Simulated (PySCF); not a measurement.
Several species in one continuum solvent.

Computed with PySCF at CAM-B3LYP/def2-SVPD, non-relativistic, each on one gas-phase PBE0-D3(BJ)/def2-SVP geometry that isn't relaxed in the solvent. The solvent is an IEF-PCM continuum (Bondi radii, 1.10 Å for H, scaled by 1.2). The model holds no explicit solvent molecules, cavitation or dispersion. Spin–orbit coupling is left out although an atom past zinc is present.

Task: Order them by E(solvent) − E(gas) in chloroform (ε = 4.711), most negative first (kcal/mol).
A. `[CH3:1][C:2](=[O:3])[C@@H:4]1[CH2:5][CH2:6][O:7][BH:8][O:9]1` with C1–C2–C4–C5 148°, C2–C4–C5–C6 -76°, C4–C5–C6–O7 -51°, C5–C6–O7–B8 27°, C6–O7–B8–O9 1°
B. `CC1=C[O][GaH2-][O+]=C1`
C. `[CH3:1][C@@:2]1([O:3][CH:4]([F:5])[F:6])[CH2:7][O:8]1` with C1–C2–O3–C4 -82°, C2–O3–C4–F5 -161°
D. difluorophosphane, `FPF`
E. 1,3-cyclopentadiene, `C1=CCC=C1`

Result: A (-5.1), C (-4.0), B (-3.2), D (-2.2), E (-1.5).

| SMILES | charge | ΔE (kcal/mol) | polarisation term (kcal/mol) | HOMO shift (eV) | dipole gas (D) | dipole solvent (D) | atoms | lowest singlet, gas (eV) | lowest singlet, solvent (eV) |
| --- | --- | --- | --- | --- | --- | --- | --- | --- | --- |
| CC(=O)[C@@H]1CCOBO1 | 0 | -5.1 | -5.7 | +0.04 | 0.89 | 1.12 | 18 | 4.39 | 4.47 |
| C[C@@]1(OC(F)F)CO1 | 0 | -4.0 | -4.4 | +0.14 | 2.83 | 3.27 | 14 | 8.34 | 8.32 |
| CC1=C[O][GaH2-][O+]=C1 | 0 | -3.2 | -3.6 | +0.14 | 3.41 | 4.13 | 14 | 4.24 | 4.19 |
| FPF | 0 | -2.2 | -2.5 | +0.23 | 1.62 | 1.95 | 4 | 5.95 | 5.94 |
| C1=CCC=C1 | 0 | -1.5 | -1.7 | -0.01 | 0.49 | 0.66 | 11 | 5.18 | 5.12 |

The polarisation term is half the interaction of the solute with the induced surface charges. Singlets are vertical TDDFT energies (frozen core, non-equilibrium response), the lowest in each medium.

Time and hardware: 10 timed runs behind this (TDDFT CAM-B3LYP/def2-SVPD; inputs of 4 to 18 atoms) took 2.2 s to 5.1 min of wall time each (median 44 s), on one thread of Arm Neoverse N1 or Arm Neoverse V1 (where recorded). Some hosts were shared with other jobs, which can slow a run.
